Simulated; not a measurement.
A run for the program: U-CCSD(T)/6-31G on HCl, a point of a bond scan (R = 1.410 Å).

Input:
```yaml
crystal:
  periodic: [false, false, false]
  atoms:
    - {symbol: Cl, position_ang: [-0.00000000, -0.00000000, -0.07122300]}
    - {symbol: H, position_ang: [0.00000000, 0.00000000, 1.33899244]}
basis:
  gaussian:
    orbitals: 6-31G
correlation: {method: ccsd_t, electrons: outside_noble_gas}
scf: {omitted_lower_state_checks: [cluster_reference]}
magnetization: {spin_polarized: true, initial_magnetization: 0}
```

Output:

```
WARN dft: RAYON_NUM_THREADS=1 ignored (pool sized by the plan → 1); use --threads N
Functional definition: HF
these checks for a lower state are left out or cut short: cluster_reference
integrals: 0.00 GiB planned
173 factors; integrals over basis functions are off by at most 3.5e-4 eV
mean field: 0.04 GiB planned
mean field evaluation 1: about -12517.5544 eV, gradient 7.6e0 eV
mean field evaluation 2: about -12517.5542 eV, gradient 7.6e0 eV
mean field evaluation 4: about -12518.0820 eV, gradient 4.0e-1 eV
mean field evaluation 8: about -12518.0839 eV, gradient 3.6e-7 eV
mean field -12518.08393745 eV, -460.0310996392 hartree, gradient 6.9e-6 eV, S^2 0.000000; 0 other end points of the search recorded, 0 dependent functions left out
5 core orbitals not correlated
reference -12518.08393745 eV, -460.0310996392 hartree; 4, 4 occupied and 6, 6 virtual orbitals, 173 factors
second order -1.39093209 eV of doubles, -0.00000000 eV of singles
coupled cluster: 0.04 GiB planned
cycle   1  -1.58898965 eV  change   -2.0e-1 eV  update   3.7e-2
cycle   2  -1.67550712 eV  change   -8.7e-2 eV  update   1.4e-2
cycle   3  -1.68229937 eV  change   -6.8e-3 eV  update   2.4e-3
cycle   4  -1.68246151 eV  change   -1.6e-4 eV  update   3.7e-4
cycle   5  -1.68243106 eV  change    3.0e-5 eV  update   9.1e-5
cycle   6  -1.68241347 eV  change    1.8e-5 eV  update   1.2e-5
cycle   7  -1.68241374 eV  change   -2.7e-7 eV  update   1.9e-6
perturbative correction -0.01324046 eV, -0.0004865781 hartree
Total energy: -12519.77959166 eV, -460.0934137819 hartree
Checks for a lower state left out: cluster_reference
```

Self-consistency was reached.

Cost: very roughly 0.6 core-seconds.
